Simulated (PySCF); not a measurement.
C4H6O (charge +1 and doublet state).
Bonds: C1–C2 (double), C2–C3, C3–C4, C4–O5. Hydrogens: H6 on C1; H7, H8 on C3; H9, H10 on C4; H11 on O5.

Structure optimised with GFN2-xTB, isolated species. This method treats the open shell by occupation alone, without spin polarisation.

Question: List the bond lengths, angles and torsions at this level.

Answer: 
```json
{"bond": "C1=C2", "length (Å)": "1.216", "order": "double"}
{"bond": "C2–C3", "length (Å)": "1.412", "order": "single"}
{"bond": "C3–C4", "length (Å)": "1.625", "order": "single"}
{"bond": "C4–O5", "length (Å)": "1.348", "order": "single"}
{"bond": "C1–H6", "length (Å)": "1.057", "order": "single"}
{"bond": "C3–H7, C3–H8", "length (Å)": "1.093", "order": "single"}
{"bond": "C4–H9, C4–H10", "length (Å)": "1.097", "order": "single"}
{"bond": "O5–H11", "length (Å)": "0.972", "order": "single"}
```

Bonds in one row agree within 0.01 Å and their mean is given. Orders are formal, as drawn. A selection of angles:
```json
{"angle": "C2–C1–H6", "degrees": "177.8"}
{"angle": "C1–C2–C3", "degrees": "179.4"}
{"angle": "C2–C3–C4", "degrees": "112.1"}
{"angle": "C2–C3–H7", "degrees": "110.8"}
{"angle": "C4–C3–H7", "degrees": "106.2"}
{"angle": "H7–C3–H8", "degrees": "111.8"}
{"angle": "C3–C4–O5", "degrees": "112.0"}
{"angle": "C3–C4–H9", "degrees": "105.1"}
{"angle": "C3–C4–H10", "degrees": "104.2"}
{"angle": "O5–C4–H9", "degrees": "108.4"}
{"angle": "O5–C4–H10", "degrees": "114.5"}
{"angle": "H9–C4–H10", "degrees": "112.3"}
{"angle": "C4–O5–H11", "degrees": "115.2"}
```

Dihedral angles: C2–C3–C4–O5 66° (synclinal); H11–O5–C4–C3 89° (synclinal). The mirror-image conformer, all signs reversed, is as good.

O5 (oxygen bonded to C and H) is bent (angle 115.2°). The C–C distances run from 1.216 Å (C1=C2, drawn double in a drawing that doesn't fit all lengths) to 1.625 Å (C3–C4, drawn single in a drawing that doesn't fit all lengths), a spread of 0.409 Å.

Point group: C1 (no symmetry element, even within 0.4 Å). Whether it is a minimum is left open (no frequencies). Torsions: C2–C3–C4–O5 66°, C3–C4–O5–H 89°.

The numbers are calculated, not measured.

Time and hardware: the calculation behind this (11 atoms in its input) took 19 s of wall time on one thread (processor not recorded).
